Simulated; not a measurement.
The same path of AlFH$_{3}$P (6 atoms, charge 0, multiplicity 1) was run twice with different band settings. The coordinate that changes most is the dihedral F1–Al2–P3–H5.

Level of theory: RKS PBE/STO-3G.

Relaxed end points:

```xyz
6
Properties=species:S:1:pos:R:3
F -1.548 -1.270 0.911
Al -0.468 -0.769 -0.224
P 1.228 0.547 0.407
H -0.626 -1.344 -1.616
H 1.066 1.393 -0.723
H 0.390 1.379 1.197
```

```xyz
6
Properties=species:S:1:pos:R:3
F -1.416 -1.362 0.990
Al -0.391 -0.822 -0.178
P 0.064 1.366 -0.287
H 0.081 -1.841 -1.194
H 0.255 1.473 1.117
H 1.449 1.123 -0.495
```

Common settings: movable images 9; climbing image yes; spring 5.0 eV/Å²; optimiser quadratic models (default); force threshold 0.05 eV/Å; iteration limit 60; end points relaxed.

| run | start path |
| --- | --- |
| 1 | IDPP |
| 2 | straight line typed, but the program laid an IDPP band, as it does where atoms would collide |

(1) What does each run give, and how far can it be trusted?

## Answers

(1) Run 1: converged after 4 iterations, highest image 0.091 eV above the first end. A vibrational analysis at the climbing image gives one clearly imaginary mode, 129i cm⁻¹: a first-order saddle point.
Run 2: converged after 4 iterations, highest image 0.091 eV above the first end. Another band between the same ends (9 images) ends at a top of the same energy, where a vibrational analysis finds 1 clearly imaginary mode.
Limits of this set-up: minimal basis.

Wall-clock times: PBE/STO-3G relaxation (2 runs, 6 atoms), 7.8 to 7.9 s each; PBE/STO-3G vibrational analysis, 18 s; PBE/STO-3G path search (2 runs, 6 atoms), 31 s each. They ran on one thread of Arm Neoverse V2. Launch command: `dft run input.yaml --threads 1 --pin off --max-ram 2048MiB --backend cpu --events-out ev --progress --plain --runs-dir out`. Each time covers all that its run computed. The hosts were shared, and the program was a development build.
